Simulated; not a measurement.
**CH7NSi: molecular dynamics**

Purpose: to follow the molecule's vibrations and see whether its bonds hold. The start is relaxed first. Runs: 150 steps of 0.5 fs under a Nosé-Hoover thermostat at 300 K; 150 steps of 1 fs under a Langevin thermostat at 1000 K. SMILES of the start: C[SiH2]N.

Program: an electronic-structure code. Level of theory: RKS PBE0/def2-SVP. These are calculated values, not measurements.

### Step 1. The system as given

Bond lengths: Si1–H2 1.460 Å, Si1–N3 1.820 Å, N3–H4 1.060 Å, N3–H5 1.060 Å, Si1–C6 1.869 Å, C6–H7 1.110 Å, C6–H8 1.110 Å, C6–H9 1.110 Å, Si1–H10 1.459 Å. Angles (14 of 15 angles, heavy atoms first): N3–Si1–C6 109.5°, H2–Si1–N3 109.5°, H2–Si1–C6 109.5°, N3–Si1–H10 109.5°, C6–Si1–H10 109.5°, Si1–N3–H4 120.0°, Si1–N3–H5 120.0°, Si1–C6–H7 109.5°, Si1–C6–H8 109.5°, Si1–C6–H9 109.5°, H2–Si1–H10 109.5°, H4–N3–H5 120.0°, H7–C6–H8 109.4°, H7–C6–H9 109.4°.

As a file:

```xyz
10

Si    0.0000    0.0000    0.0000
H     0.0000    0.0000    1.4600
N     1.7163    0.0000   -0.6061
H     2.2145   -0.9180   -0.7868
H     2.2175    0.9180   -0.7783
C    -0.8808    1.5259   -0.6227
H    -1.9334    1.2723   -0.8671
H    -0.8624    2.3106    0.1622
H    -0.3704    1.9025   -1.5336
H    -0.6877   -1.1914   -0.4862
```

### Step 2. Relaxing the start

File input.yaml:

```yaml
crystal:
  periodic: [false, false, false]
  atoms:
    - { symbol: Si, position_ang: [0.0, 0.0, 0.0] }
    - { symbol: H, position_ang: [0.0, 0.0, 1.46] }
    - { symbol: "N", position_ang: [1.7163, 0.0, -0.6061] }
    - { symbol: H, position_ang: [2.2145, -0.918, -0.7868] }
    - { symbol: H, position_ang: [2.2175, 0.918, -0.7783] }
    - { symbol: C, position_ang: [-0.8808, 1.5259, -0.6227] }
    - { symbol: H, position_ang: [-1.9334, 1.2723, -0.8671] }
    - { symbol: H, position_ang: [-0.8624, 2.3106, 0.1622] }
    - { symbol: H, position_ang: [-0.3704, 1.9025, -1.5336] }
    - { symbol: H, position_ang: [-0.6877, -1.1914, -0.4862] }
basis:
  gaussian: { orbitals: def2-SVP }
hamiltonian:
  xc: pbe0
relax:
  f_tol: 0.02
  max_steps: 40
output:
  orbitals: {}
```

Launch:

```console
dft run input.yaml --threads 1 --pin off --max-ram 2048MiB --backend cpu --events-out ev --progress --plain --runs-dir out
```

What it wrote, cut to the lines that bear on the results:

```text
Warning: RAYON_NUM_THREADS=1 ignored (pool sized by the plan → 1); use --threads N
[...]
Functional definition: PBE0
[...]
878 factors; integrals over basis functions are off by at most 6.8e-4 eV
[...]
mean field -10508.27890580 eV, -386.1721270207 hartree, gradient 7.6e-5 eV, S^2 0.000000; 0 other end points of the search recorded, 0 dependent functions left out
[...]
reference -10508.27893271 eV, -386.1721280097 hartree; 17, 17 occupied and 64, 64 virtual orbitals, 878 factors
relax step   1: F+E_penalty+E_count = -10508.27890580 eV  Δ(F+E_penalty+E_count) = +0.000e0 eV  max|allowed force component| = 2.461e0 eV/Å  Δτ_max = 0.0000 Å  (23 SCF iters, accepted)
[...]
relax step   3: F+E_penalty+E_count = -10508.62556733 eV  Δ(F+E_penalty+E_count) = -6.670e-2 eV  max|allowed force component| = 5.119e-1 eV/Å  Δτ_max = 0.1380 Å  (26 SCF iters, accepted)
[...]
relax step   5: F+E_penalty+E_count = -10508.64436005 eV  Δ(F+E_penalty+E_count) = -1.879e-2 eV  max|allowed force component| = 1.130e-1 eV/Å  Δτ_max = 0.0892 Å  (23 SCF iters, accepted)
[...]
relax step   7: F+E_penalty+E_count = -10508.65560872 eV  Δ(F+E_penalty+E_count) = -3.469e-3 eV  max|allowed force component| = 2.704e-1 eV/Å  Δτ_max = 0.1295 Å  (22 SCF iters, accepted)
[...]
relax step   8: F+E_penalty+E_count = -10508.65701746 eV  Δ(F+E_penalty+E_count) = -1.409e-3 eV  max|allowed force component| = 1.691e-1 eV/Å  Δτ_max = 0.0684 Å  (23 SCF iters, accepted)
[...]
relax step   9: F+E_penalty+E_count = -10508.66094060 eV  Δ(F+E_penalty+E_count) = -3.923e-3 eV  max|allowed force component| = 1.895e-2 eV/Å  Δτ_max = 0.0189 Å  (24 SCF iters, accepted)
878 factors; integrals over basis functions are off by at most 7.1e-4 eV
[...]
mean field -10508.66094060 eV, -386.1861665408 hartree, gradient 3.4e-5 eV, S^2 0.000000; 1 other end points of the search recorded, 0 dependent functions left out
[...]
reference -10508.66096748 eV, -386.1861675287 hartree; 17, 17 occupied and 64, 64 virtual orbitals, 878 factors
Total energy: -10508.66096748 eV, -386.1861675287 hartree
Atom 0 at     0.034954    -0.017182    -0.104157 Å, force     0.001318     0.008701    -0.018952 eV/Å
Atom 1 at    -0.134334    -0.152099     1.385846 Å, force     0.006189    -0.001926     0.004460 eV/Å
Atom 2 at     1.677984     0.072306    -0.662958 Å, force    -0.006828    -0.017064     0.005823 eV/Å
Atom 3 at     2.239369    -0.772764    -0.664580 Å, force    -0.007809     0.002790     0.005267 eV/Å
Atom 4 at     2.246811     0.862610    -0.378100 Å, force     0.016074     0.008517    -0.000535 eV/Å
Atom 5 at    -0.880445     1.525993    -0.646893 Å, force    -0.011091    -0.007608     0.001681 eV/Å
Atom 6 at    -1.936026     1.482222    -0.336272 Å, force    -0.002977     0.003388    -0.000757 eV/Å
Atom 7 at    -0.438775     2.427781    -0.193426 Å, force     0.001693    -0.000084     0.003280 eV/Å
Atom 8 at    -0.841135     1.639501    -1.740801 Å, force    -0.000214    -0.002249     0.000391 eV/Å
Atom 9 at    -0.554803    -1.248467    -0.717259 Å, force     0.003646     0.005535    -0.000658 eV/Å
Dipole moment:     0.207667     0.097700     0.047979 e Å
```

Wall time 27 s (1 thread of Arm Neoverse V2, shared host); peak memory 0.14 GiB.

The steps of the relaxation:

| step | energy from step 1 (eV) | largest force component (eV/Å) |
| --- | --- | --- |
| 1 | 0.0000 | 2.4614 |
| 2 | -0.2800 | 1.1769 |
| 3 | -0.3467 | 0.5119 |
| 4x | -0.3121 | 0.9317 |
| 5 | -0.3655 | 0.1130 |
| 6 | -0.3732 | 0.1208 |
| 7 | -0.3767 | 0.2704 |
| 8 | -0.3781 | 0.1691 |
| 9 | -0.3820 | 0.0190 |

Step 1 is the start. 1 step was tried and not accepted (4; marked x where the table lists them).

After: Bond lengths: Si1–H2 1.506 Å, Si1–N3 1.738 Å, N3–H4 1.015 Å, N3–H5 1.015 Å, Si1–C6 1.875 Å, C6–H7 1.101 Å, C6–H8 1.102 Å, C6–H9 1.100 Å, Si1–H10 1.497 Å. Angles (14 of 15 angles, heavy atoms first): N3–Si1–C6 109.0°, H2–Si1–N3 115.4°, H2–Si1–C6 107.8°, N3–Si1–H10 106.5°, C6–Si1–H10 111.5°, Si1–N3–H4 118.7°, Si1–N3–H5 118.7°, Si1–C6–H7 110.7°, Si1–C6–H8 111.0°, Si1–C6–H9 110.8°, H2–Si1–H10 106.7°, H4–N3–H5 109.8°, H7–C6–H8 107.5°, H7–C6–H9 108.6°.

### Step 3. Run 1

150 steps of 0.5 fs under a Nosé-Hoover thermostat at 300 K, from the relaxed start.

File input.yaml:

```yaml
crystal:
  periodic: [false, false, false]
  atoms:
    - { symbol: Si, position_ang: [0.034954, -0.017182, -0.104157] }
    - { symbol: H, position_ang: [-0.134334, -0.152099, 1.385846] }
    - { symbol: "N", position_ang: [1.677984, 0.072306, -0.662958] }
    - { symbol: H, position_ang: [2.239369, -0.772764, -0.66458] }
    - { symbol: H, position_ang: [2.246811, 0.86261, -0.3781] }
    - { symbol: C, position_ang: [-0.880445, 1.525993, -0.646893] }
    - { symbol: H, position_ang: [-1.936026, 1.482222, -0.336272] }
    - { symbol: H, position_ang: [-0.438775, 2.427781, -0.193426] }
    - { symbol: H, position_ang: [-0.841135, 1.639501, -1.740801] }
    - { symbol: H, position_ang: [-0.554803, -1.248467, -0.717259] }
basis:
  gaussian: { orbitals: def2-SVP }
hamiltonian:
  xc: pbe0
md:
  timestep: 0.5
  n_steps: 150
  ensemble: nvt_nose_hoover
  temperature: 300.0
  initial_velocities: maxwell_boltzmann
  seed: 423871
  nose_hoover: { tau: 100.0, chain_length: 3 }
```

Launch:

```console
dft run input.yaml --threads 1 --pin off --max-ram 2048MiB --backend cpu --events-out ev --progress --plain --runs-dir out
```

What it wrote, cut to the lines that bear on the results:

```text
Warning: RAYON_NUM_THREADS=1 ignored (pool sized by the plan → 1); use --threads N
[...]
Functional definition: PBE0
[...]
880 factors; integrals over basis functions are off by at most 3.8e-4 eV
[...]
mean field -10508.66093917 eV, -386.1861664884 hartree, gradient 1.6e-5 eV, S^2 0.000000; 0 other end points of the search recorded, 0 dependent functions left out
[...]
reference -10508.66096598 eV, -386.1861674737 hartree; 17, 17 occupied and 64, 64 virtual orbitals, 880 factors
md step     0: t =     0.00 fs  T =   300.0 K  F+E_penalty+E_count = -10508.66093917 eV  E_kin = 0.310224 eV  conserved = -10508.35071518 eV  (24 SCF iters)
[...]
md step    18: t =     9.00 fs  T =   105.1 K  F+E_penalty+E_count = -10508.45838331 eV  E_kin = 0.108658 eV  conserved = -10508.35003134 eV  (25 SCF iters)
[...]
md step    36: t =    18.00 fs  T =   200.6 K  F+E_penalty+E_count = -10508.55537748 eV  E_kin = 0.207455 eV  conserved = -10508.34996475 eV  (24 SCF iters)
[...]
md step    54: t =    27.00 fs  T =   130.3 K  F+E_penalty+E_count = -10508.47963752 eV  E_kin = 0.134735 eV  conserved = -10508.35010183 eV  (24 SCF iters)
[...]
md step    72: t =    36.00 fs  T =   194.3 K  F+E_penalty+E_count = -10508.54157903 eV  E_kin = 0.200934 eV  conserved = -10508.35014899 eV  (23 SCF iters)
md step    73: t =    36.50 fs  T =   203.3 K  F+E_penalty+E_count = -10508.55066558 eV  E_kin = 0.210180 eV  conserved = -10508.35036428 eV  (23 SCF iters)
md step    74: t =    37.00 fs  T =   201.0 K  F+E_penalty+E_count = -10508.54788146 eV  E_kin = 0.207871 eV  conserved = -10508.35027329 eV  (23 SCF iters)
```

### Step 4. The output, continued: dynamics from the start

Output, continued, cut to the lines that bear on the results:

```text
md step    75: t =    37.50 fs  T =   189.1 K  F+E_penalty+E_count = -10508.53481631 eV  E_kin = 0.195562 eV  conserved = -10508.34989194 eV  (23 SCF iters)
[...]
md step    94: t =    47.00 fs  T =   119.7 K  F+E_penalty+E_count = -10508.45728873 eV  E_kin = 0.123774 eV  conserved = -10508.34933971 eV  (21 SCF iters)
[...]
md step   113: t =    56.50 fs  T =   165.8 K  F+E_penalty+E_count = -10508.49474260 eV  E_kin = 0.171470 eV  conserved = -10508.34899901 eV  (21 SCF iters)
[...]
md step   132: t =    66.00 fs  T =   103.5 K  F+E_penalty+E_count = -10508.42288677 eV  E_kin = 0.107029 eV  conserved = -10508.34879140 eV  (22 SCF iters)
[...]
md step   149: t =    74.50 fs  T =   208.4 K  F+E_penalty+E_count = -10508.51824451 eV  E_kin = 0.215531 eV  conserved = -10508.34928163 eV  (24 SCF iters)
[...]
Atom 0 at     0.051288     0.000364    -0.096369 Å, force    -0.343460     0.770624    -0.396485 eV/Å
Atom 1 at    -0.178723    -0.048700     1.371450 Å, force     0.189205    -0.364209     0.342575 eV/Å
Atom 2 at     1.693989     0.032731    -0.690655 Å, force    -0.500748     1.515101     0.166433 eV/Å
Atom 3 at     2.177117    -0.811599    -0.544599 Å, force     0.865087    -1.510858     0.080101 eV/Å
Atom 4 at     2.343092     0.792454    -0.451786 Å, force    -0.555097    -0.208232    -0.061324 eV/Å
Atom 5 at    -0.914706     1.523127    -0.625401 Å, force     0.573558     0.751249     0.150403 eV/Å
Atom 6 at    -1.974538     1.290795    -0.666150 Å, force    -0.549505    -0.158086     0.137391 eV/Å
Atom 7 at    -0.792808     2.454591    -0.019284 Å, force     0.038521    -0.615705    -0.095896 eV/Å
Atom 8 at    -0.629216     1.792080    -1.642081 Å, force     0.119842     0.077880    -0.476739 eV/Å
Atom 9 at    -0.633068    -1.135621    -0.780360 Å, force     0.162598    -0.257765     0.153542 eV/Å
Dipole moment:     0.245169     0.055332     0.095302 e Å
```

Wall time 5.6 min (1 thread of Arm Neoverse V2, shared host); peak memory 0.14 GiB.

### Step 5. Frames and traces

The trajectory, every 11 steps (energies from step 0):

| time (fs) | T (K) | potential energy change (meV/atom) | conserved energy change (meV/atom) |
| --- | --- | --- | --- |
| 0.0 | 300 | 0.0 | 0.00 |
| 5.5 | 155 | 15.1 | 0.10 |
| 11.0 | 73 | 23.6 | 0.17 |
| 16.5 | 182 | 12.4 | 0.11 |
| 22.0 | 200 | 10.8 | 0.04 |
| 27.5 | 128 | 18.4 | 0.06 |
| 33.0 | 154 | 16.1 | 0.14 |
| 38.5 | 160 | 15.8 | 0.16 |
| 44.0 | 84 | 23.9 | 0.15 |
| 49.5 | 166 | 15.7 | 0.08 |
| 55.0 | 213 | 11.5 | 0.09 |
| 60.5 | 88 | 25.0 | 0.18 |
| 66.0 | 104 | 23.8 | 0.19 |
| 71.5 | 231 | 11.4 | 0.13 |
| 75.0 | 197 | 15.6 | 0.15 |

time (fs), T (K) and a bar:
```
      0.0        300 ##############################
      3.5        202 ################
      6.5        112 ####
     10.0         95 #
     13.0        121 #####
     16.5        182 #############
     19.5        184 ##############
     23.0        178 #############
     26.0        118 ####
     29.5        107 ###
     32.5        170 ############
     36.0        194 ###############
     39.0        153 #########
     42.5         91 #
     45.5        116 ####
     49.0        157 ##########
     52.0        199 ################
     55.5        194 ###############
     58.5        160 ##########
     62.0         90 #
     65.0         87 
     68.5        212 ##################
     71.5        231 ####################
     75.0        197 ###############
```

### Step 6. Snapshots as a file

Extended XYZ, with forces in eV/Å:

```xyz
10
time_fs=9.5 T=104 dE=0.2040
Si    0.052   -0.045   -0.083   -0.998    2.341   -0.429
H    -0.097   -0.160    1.393   -0.026   -0.243    0.232
N     1.668    0.098   -0.673    0.128   -0.425   -0.117
H     2.088   -0.817   -0.658    0.583   -0.347   -0.204
H     2.378    0.791   -0.452   -0.398    0.070    0.169
C    -0.904    1.558   -0.660    0.230   -1.311   -0.138
H    -2.001    1.525   -0.508    0.296   -0.091    0.036
H    -0.513    2.446   -0.180    0.205    0.551    0.342
H    -0.700    1.648   -1.744   -0.111    0.028    0.123
H    -0.621   -1.147   -0.792    0.091   -0.574   -0.015
10
time_fs=19.0 T=192 dE=0.1152
Si    0.039   -0.021   -0.073   -0.289   -0.452   -0.461
H    -0.074   -0.309    1.426   -0.060    0.315   -0.420
N     1.671    0.076   -0.690   -0.299    1.103    0.355
H     2.182   -0.775   -0.785    0.431   -0.714   -0.064
H     2.296    0.826   -0.381   -0.300   -0.329   -0.115
C    -0.888    1.544   -0.659   -0.444   -1.083   -0.627
H    -2.000    1.486   -0.617    0.452   -0.197    0.100
H    -0.607    2.438   -0.139    0.392    0.845    0.612
H    -0.612    1.685   -1.726   -0.050   -0.077    0.270
H    -0.532   -1.270   -0.771    0.166    0.588    0.351
10
time_fs=28.0 T=119 dE=0.1940
Si    0.024    0.004   -0.077    1.330   -1.038   -0.444
H    -0.106   -0.267    1.374   -0.042    0.314    0.484
N     1.668    0.056   -0.699   -0.651    1.858    0.798
H     2.273   -0.710   -0.892    0.290   -0.806    0.019
H     2.195    0.845   -0.306    0.082   -0.447   -0.376
C    -0.859    1.514   -0.650   -0.788   -0.371   -0.769
H    -1.958    1.323   -0.634    0.449    0.241   -0.041
H    -0.645    2.386   -0.052    0.112    0.652    0.447
H    -0.530    1.708   -1.692   -0.220   -0.022    0.281
H    -0.456   -1.256   -0.655   -0.561   -0.381   -0.398
10
time_fs=37.5 T=189 dE=0.1261
Si    0.036   -0.007   -0.090   -0.100   -0.325    0.515
H    -0.147    0.006    1.425    0.170   -0.313   -0.285
N     1.652    0.074   -0.686    0.177    1.289    0.400
H     2.181   -0.739   -0.870    0.634   -1.194   -0.202
H     2.287    0.815   -0.359   -0.497   -0.368   -0.191
C    -0.848    1.501   -0.644   -0.826    0.268   -0.619
H    -1.934    1.264   -0.663    0.254    0.261   -0.023
H    -0.699    2.339    0.043    0.054    0.229    0.024
H    -0.526    1.777   -1.668   -0.149    0.037    0.250
H    -0.630   -1.235   -0.664    0.284    0.115    0.132
10
time_fs=47.0 T=120 dE=0.2036
Si    0.049   -0.024   -0.092   -0.937    1.106    0.179
H    -0.082    0.066    1.411    0.012   -0.441   -0.052
N     1.658    0.080   -0.676   -0.117    1.091    0.028
H     2.064   -0.804   -0.792    1.210   -1.426   -0.287
H     2.343    0.802   -0.426   -0.534   -0.456   -0.050
C    -0.874    1.517   -0.655   -0.276    0.634    0.165
H    -1.963    1.349   -0.708    0.011   -0.062    0.066
H    -0.730    2.346    0.077    0.006   -0.332   -0.268
H    -0.569    1.908   -1.641    0.097   -0.222    0.043
H    -0.675   -1.238   -0.639    0.529    0.108    0.175
10
time_fs=56.0 T=177 dE=0.1537
Si    0.043   -0.011   -0.088    0.341    0.496   -0.138
H    -0.020   -0.164    1.400   -0.193    0.264    0.186
N     1.679    0.042   -0.684   -0.212    2.091    0.230
H     2.209   -0.784   -0.746    0.662   -1.465   -0.110
H     2.321    0.804   -0.416   -0.607   -0.420   -0.169
C    -0.919    1.548   -0.667    1.022    0.132    1.361
H    -1.995    1.401   -0.714   -0.453   -0.124   -0.028
H    -0.721    2.357    0.102   -0.222   -0.591   -0.699
H    -0.546    1.906   -1.629    0.053   -0.025   -0.258
H    -0.452   -1.304   -0.573   -0.391   -0.357   -0.375
10
time_fs=65.5 T=89 dE=0.2531
Si    0.041    0.007   -0.087    0.441   -1.379   -0.221
H    -0.087   -0.236    1.419   -0.016    0.405   -0.366
N     1.706    0.012   -0.697   -1.573    2.965    0.526
H     2.261   -0.795   -0.680    0.871   -1.473    0.137
H     2.237    0.844   -0.399    0.011   -0.653   -0.287
C    -0.938    1.553   -0.649    1.261    0.079    1.114
H    -2.004    1.392   -0.721   -0.630   -0.217    0.044
H    -0.755    2.411    0.064   -0.140   -0.678   -0.634
H    -0.554    1.815   -1.633    0.091    0.254   -0.427
H    -0.387   -1.353   -0.661   -0.315    0.697    0.112
10
time_fs=75.0 T=197 dE=0.1559
Si    0.051    0.000   -0.096   -0.344    0.771   -0.397
H    -0.179   -0.049    1.371    0.189   -0.364    0.343
N     1.694    0.033   -0.691   -0.501    1.515    0.166
H     2.177   -0.812   -0.545    0.865   -1.511    0.080
H     2.343    0.792   -0.452   -0.555   -0.208   -0.061
C    -0.915    1.523   -0.625    0.574    0.751    0.150
H    -1.974    1.291   -0.666   -0.549   -0.158    0.137
H    -0.793    2.455   -0.019    0.038   -0.616   -0.096
H    -0.629    1.792   -1.642    0.120    0.078   -0.477
H    -0.633   -1.136   -0.780    0.163   -0.258    0.153
```

On run 1: Against a set 300 K the second half averages 158 K with a spread of 50 K; 17 meV/atom has gone into potential energy, and a thermostat that acts over some 100 fs has not made it up in 75 fs. The conserved energy strays from its start by at most 0.21 meV/atom, 1.3 % of the mean kinetic energy, which is good for a step of 0.5 fs. No bond forms or breaks.

### Step 7. Run 2

150 steps of 1 fs under a Langevin thermostat at 1000 K, starting from the last frame of an earlier run, with new velocities.

File input.yaml:

```yaml
crystal:
  periodic: [false, false, false]
  atoms:
    - { symbol: Si, position_ang: [0.051288, 0.000364, -0.096369] }
    - { symbol: H, position_ang: [-0.178723, -0.0487, 1.37145] }
    - { symbol: "N", position_ang: [1.693989, 0.032731, -0.690655] }
    - { symbol: H, position_ang: [2.177117, -0.811599, -0.544599] }
    - { symbol: H, position_ang: [2.343092, 0.792454, -0.451786] }
    - { symbol: C, position_ang: [-0.914706, 1.523127, -0.625401] }
    - { symbol: H, position_ang: [-1.974538, 1.290795, -0.66615] }
    - { symbol: H, position_ang: [-0.792808, 2.454591, -0.019284] }
    - { symbol: H, position_ang: [-0.629216, 1.79208, -1.642081] }
    - { symbol: H, position_ang: [-0.633068, -1.135621, -0.78036] }
basis:
  gaussian: { orbitals: def2-SVP }
hamiltonian:
  xc: pbe0
md:
  timestep: 1.0
  n_steps: 150
  ensemble: nvt_langevin
  temperature: 1000.0
  initial_velocities: maxwell_boltzmann
  seed: 818957
  friction: 0.001
```

Launch:

```console
dft run input.yaml --threads 1 --pin off --max-ram 2048MiB --backend cpu --events-out ev --progress --plain --runs-dir out
```

What it wrote, cut to the lines that bear on the results:

```text
Warning: RAYON_NUM_THREADS=1 ignored (pool sized by the plan → 1); use --threads N
[...]
Functional definition: PBE0
[...]
875 factors; integrals over basis functions are off by at most 5.9e-4 eV
[...]
mean field -10508.50507549 eV, -386.1804386038 hartree, gradient 7.7e-5 eV, S^2 0.000000; 0 other end points of the search recorded, 0 dependent functions left out
[...]
reference -10508.50510216 eV, -386.1804395837 hartree; 17, 17 occupied and 64, 64 virtual orbitals, 875 factors
md step     0: t =     0.00 fs  T =   900.0 K  F+E_penalty+E_count = -10508.50507549 eV  E_kin = 1.163340 eV  (22 SCF iters)
[...]
md step    18: t =    18.00 fs  T =   472.0 K  F+E_penalty+E_count = -10507.83031160 eV  E_kin = 0.610091 eV  (25 SCF iters)
[...]
md step    36: t =    36.00 fs  T =   529.7 K  F+E_penalty+E_count = -10507.88731468 eV  E_kin = 0.684649 eV  (24 SCF iters)
[...]
md step    54: t =    54.00 fs  T =   707.1 K  F+E_penalty+E_count = -10508.03162259 eV  E_kin = 0.914044 eV  (23 SCF iters)
[...]
md step    72: t =    72.00 fs  T =   625.9 K  F+E_penalty+E_count = -10507.87856400 eV  E_kin = 0.808983 eV  (24 SCF iters)
md step    73: t =    73.00 fs  T =   685.1 K  F+E_penalty+E_count = -10507.98418093 eV  E_kin = 0.885555 eV  (24 SCF iters)
md step    74: t =    74.00 fs  T =   735.5 K  F+E_penalty+E_count = -10508.06502801 eV  E_kin = 0.950744 eV  (24 SCF iters)
```

### Step 8. The output, continued: dynamics from the last frame of an earlier run

The log, continued, cut to the lines that bear on the results:

```text
md step    75: t =    75.00 fs  T =   728.8 K  F+E_penalty+E_count = -10508.04457416 eV  E_kin = 0.942035 eV  (24 SCF iters)
[...]
md step    94: t =    94.00 fs  T =   770.0 K  F+E_penalty+E_count = -10508.10975634 eV  E_kin = 0.995338 eV  (24 SCF iters)
[...]
md step   113: t =   113.00 fs  T =   519.4 K  F+E_penalty+E_count = -10507.86251076 eV  E_kin = 0.671328 eV  (24 SCF iters)
[...]
md step   132: t =   132.00 fs  T =   769.6 K  F+E_penalty+E_count = -10508.18245189 eV  E_kin = 0.994790 eV  (24 SCF iters)
[...]
md step   149: t =   149.00 fs  T =   743.5 K  F+E_penalty+E_count = -10508.17786128 eV  E_kin = 0.961081 eV  (24 SCF iters)
[...]
md step   150: t =   150.00 fs  T =   717.1 K  F+E_penalty+E_count = -10508.13572680 eV  E_kin = 0.926910 eV  (25 SCF iters)
Total energy: -10508.13575416 eV, -386.1668662950 hartree
Atom 0 at    -0.032040     0.575202     0.131749 Å, force     1.367424     0.215909     0.384164 eV/Å
Atom 1 at    -0.798022     1.679735     0.731764 Å, force     0.110761     1.029955    -0.101673 eV/Å
Atom 2 at     1.672407     0.311130     0.485146 Å, force     2.205362     1.147580    -0.670642 eV/Å
Atom 3 at     2.080597     0.406322     1.431217 Å, force    -0.834375    -0.222252    -0.485928 eV/Å
Atom 4 at     2.478965     0.632752    -0.136604 Å, force    -1.845858    -0.410540     0.757758 eV/Å
Atom 5 at    -0.330301     0.334679    -1.674927 Å, force     1.941113    -0.578728    -0.724986 eV/Å
Atom 6 at    -1.364592     0.347251    -1.896384 Å, force    -1.621503    -0.064509    -0.293516 eV/Å
Atom 7 at     0.181465     0.929932    -2.474104 Å, force    -0.161062     0.047952     0.858436 eV/Å
Atom 8 at     0.053806    -0.698589    -1.825893 Å, force    -0.304117     0.163888    -0.148567 eV/Å
Atom 9 at    -0.590040    -0.454975     0.950093 Å, force    -0.857745    -1.329254     0.424954 eV/Å
Dipole moment:     0.233121     0.129946    -0.151659 e Å
```

Run time: 5.8 min. Hardware: 1 thread of Arm Neoverse V2, shared host; peak memory 0.15 GiB.

(Continued in part 2 of 2.)
